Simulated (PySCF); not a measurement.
**AlClH2 (AlH2Cl): RPA@PBE/STO-3G**

What is the vertical singlet–triplet gap of AlClH2 (AlH2Cl) at RPA@PBE/STO-3G? The job is set up through a Python script.

The calculation is run with PySCF 2.14.0.

## Step 1: The system as given

The species is AlClH2 (4 atoms), typed as a singlet with charge 0. As SMILES, `[H][Al]([H])[Cl]`. The shape comes from GFN2-xTB, which is rough for such elements, and wasn't checked as a minimum.

Bond lengths: Al1–Cl4 2.014 Å, Al1–H2 1.538 Å, Al1–H3 1.538 Å. Angles: H2–Al1–Cl4 121.9°, H3–Al1–Cl4 121.9°, H2–Al1–H3 116.1°.

## Step 2: A single-point energy at RPA@PBE/STO-3G

Contents of job.py:

```python
from pyscf import gto, dft
from pyscf.gw.rpa import RPA

mol = gto.Mole()
mol.atom = '''
Al   0.049780   0.082930  -0.002200
H    1.587020   0.109500   0.013310
H   -0.651090   1.451440  -0.019500
Cl  -0.985710  -1.643880   0.008400
'''
mol.charge = 0
mol.max_memory = 1860
mol.basis = 'sto-3g'
mol.verbose = 3
mol.build()

ks = dft.RKS(mol)
ks.xc = 'pbe'
ks.grids.level = 5
ks.conv_tol = 1e-10
ks.kernel()
if not ks.converged:
    ks = ks.newton().run(ks.mo_coeff, ks.mo_occ)

rpa = RPA(ks, frozen=10)
rpa.kernel()
e_exx = ks.to_hf().energy_tot(ks.make_rdm1())
e_final = e_exx + rpa.e_corr
print('E = %.10f Eh' % e_final)
```

On the command line:

```console
$ OMP_NUM_THREADS=1 python job.py
```

Log:

```text
converged SCF energy = -695.589679653048
E(RPA) = -694.476717771505  E_corr = -0.0847387648234378  E_hf = -694.391979006682
E = -694.9020337532 Eh
```

Wall time 3.3 s (1 thread of Arm Neoverse N1, shared host); peak memory 0.2 GiB.

## Step 3: The triplet, same level

Contents of run.py:

```python
from pyscf import gto, dft
from pyscf.gw.urpa import URPA

mol = gto.M(
    atom=[
    ('Al', (0.049780, 0.082930, -0.002200)),
    ('H', (1.587020, 0.109500, 0.013310)),
    ('H', (-0.651090, 1.451440, -0.019500)),
    ('Cl', (-0.985710, -1.643880, 0.008400)),
],
    verbose=4,
    spin=2,
    max_memory=1860,
    basis='sto-3g',
)

ks = dft.UKS(mol, xc='pbe')
ks.grids.level = 5
ks.conv_tol = 1e-10
ks.kernel()
if not ks.converged:
    ks = ks.newton().run(ks.mo_coeff, ks.mo_occ)

rpa = URPA(ks, frozen=10)
rpa.kernel()
e_exx = ks.to_hf().energy_tot(ks.make_rdm1())
energy = e_exx + rpa.e_corr
print('E = %.10f Eh' % energy)
```

On the command line:

```console
$ OMP_NUM_THREADS=1 python run.py
```

Log:

```text
PySCF version 2.14.0

[INPUT] num. atoms = 4
[INPUT] num. electrons = 32
[INPUT] charge = 0
[INPUT] spin (= nelec alpha-beta = 2S) = 2
[INPUT] symmetry False subgroup None
[INPUT] Mole.unit = angstrom
[INPUT] Symbol           X                Y                Z      unit          X                Y                Z       unit  Magmom
[INPUT]  1 Al     0.049780000000   0.082930000000  -0.002200000000 AA    0.094070566481   0.156714987510  -0.004157397474 Bohr   0.0
[INPUT]  2 H      1.587020000000   0.109500000000   0.013310000000 AA    2.999033154207   0.206925010640   0.025152254718 Bohr   0.0
[INPUT]  3 H     -0.651090000000   1.451440000000  -0.019500000000 AA   -1.230381782443   2.742824086239  -0.036849659429 Bohr   0.0
[INPUT]  4 Cl    -0.985710000000  -1.643880000000   0.008400000000 AA   -1.862721938245  -3.106482981650   0.015873699446 Bohr   0.0

[... 44 lines left out ...]
[... the frontier-level lines of each cycle are left out ...]
[... 11 lines left out ...]
[... 11 lines left out ...]
[... 11 lines left out ...]
[... 11 lines left out ...]
[... 5 lines left out ...]

cycle= 10 E= -695.326468378483  delta_E= -9.29e-09  |g|= 3e-06  |ddm|= 0.000263


cycle= 11 E= -695.3264683785  delta_E= -1.69e-11  |g|= 2.9e-07  |ddm|= 9.4e-06


Extra cycle  E= -695.326468378496  delta_E= 3.64e-12  |g|= 1.34e-06  |ddm|= 5.7e-06
converged SCF energy = -695.326468378496  <S^2> = 2.0011537  2S+1 = 3.000769

******** <class 'pyscf.gw.urpa.URPA'> ********
nocc = (np.int64(7), np.int64(5)), nmo = (10, 10)
frozen orbitals 10
mem_avail = 1726.92  mem_blk = 0.00  auxlen = 152

******** <class 'pyscf.df.df.DF'> ********
auxbasis = auxmol.basis = {'H': 'def2-svp-ri', 'Cl': 'def2-svp-ri', 'Al': 'def2-svp-ri'}
Lowest orbital energy difference: ( 5.3575e-02,  2.9398e-02)
E(URPA) = -694.196899425699  E_corr = -0.128242327369007  E_hf = -694.06865709833
E = -694.6249278812 Eh
```

Run time: 6.6 s. Hardware: 1 thread of Arm Neoverse N1, shared host; peak memory 0.21 GiB.

## Step 4: What came out

At RPA@PBE/STO-3G, 10 core orbitals frozen:

```
                                        quantity          value
                           singlet: total energy  -694.90203 Eh
  singlet: dipole moment (PBE Kohn–Sham density)         1.88 D
   singlet: HOMO energy (PBE Kohn–Sham orbitals)       -4.58 eV
   singlet: LUMO energy (PBE Kohn–Sham orbitals)        2.36 eV
 singlet: HOMO–LUMO gap (PBE Kohn–Sham orbitals)        6.94 eV
       singlet: RPA correlation energy (valence)      -84.7 mEh
                           triplet: total energy  -694.62493 Eh
  triplet: dipole moment (PBE Kohn–Sham density)         1.72 D
       triplet: RPA correlation energy (valence)     -128.2 mEh
                                   triplet: ⟨S²⟩          2.001
vertical energy of the triplet above the singlet       7.540 eV
```

In words: At this shape the triplet lies 7.54 eV (174 kcal/mol) above the singlet. Mulliken charges (singlet) of the mean-field density run from -0.42 on Cl4 to +0.83 on Al1.
